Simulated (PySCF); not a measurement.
Gas-phase reaction: 4 HCOOH + 2 CH₄ = 2 H₂O + 3 CH₃COOH

Computed with PySCF and rigid-rotor harmonic-oscillator thermochemistry at 1 bar. 'Table' is the NASA 1993 thermochemical table (part measured, part estimated). † marks an energy on the PBE0/def2-TZVP geometry and frequencies; other levels use their own. CCSD(T) freezes the core. 6-31G* has spherical d functions here. All species are closed-shell singlets. B3LYP is the form with VWN-RPA correlation. For this reaction the table lies outside the span of B3LYP, CCSD(T), M06-2X, MP2, PBE0, r2SCAN, ωB97M-V, ωB97X-V in their largest bases here; which side is off was not settled. CCSD(T) isn't extrapolated to the basis-set limit; its ΔH°(298 K) is -56.3 kJ in def2-SVP and -100.5 kJ in def2-TZVPP. The harmonic model lacks anharmonicity and excited electronic states, which grow with temperature; levels with a mode under 35 cm⁻¹ are left out. Internal rotation in HCOOH, CH₃COOH is treated as a harmonic vibration of one conformer, which makes the entropy rough.

ΔH° and ΔS° at 298 K: table -117 kJ, -141 J/K; B3LYP/6-31G* -5 kJ, -124 J/K; B3LYP/def2-TZVP† -55 kJ, -124 J/K; CCSD(T)/def2-SVP† -56 kJ, -124 J/K; CCSD(T)/def2-TZVPP† -101 kJ, -124 J/K.

**Question.** With the heat capacities included, give log10 K at 500, 800, 1200, 1800, 2500 K for each.

**Answer.** 
```tsv
T (K)	table	B3LYP/6-31G*	B3LYP/def2-TZVP†	CCSD(T)/def2-SVP†	CCSD(T)/def2-TZVPP†
500	4.9	-5.8	-0.5	-0.4	4.2
800	0.4	-5.7	-2.4	-2.3	0.6
1200	-2.1	-5.4	-3.2	-3.2	-1.3
1800	-3.8	-5.1	-3.7	-3.6	-2.4
2500	-4.8	-4.9	-3.8	-3.8	-2.9
```
Ten kJ in ΔG° is worth 1.04 decades in K at 500 K and 0.21 at 2500 K. Holding ΔH° and ΔS° at their 298 K values would give -4.9 (table), -6.4 (B3LYP/6-31G*), -5.3 (B3LYP/def2-TZVP†) at 2500 K.
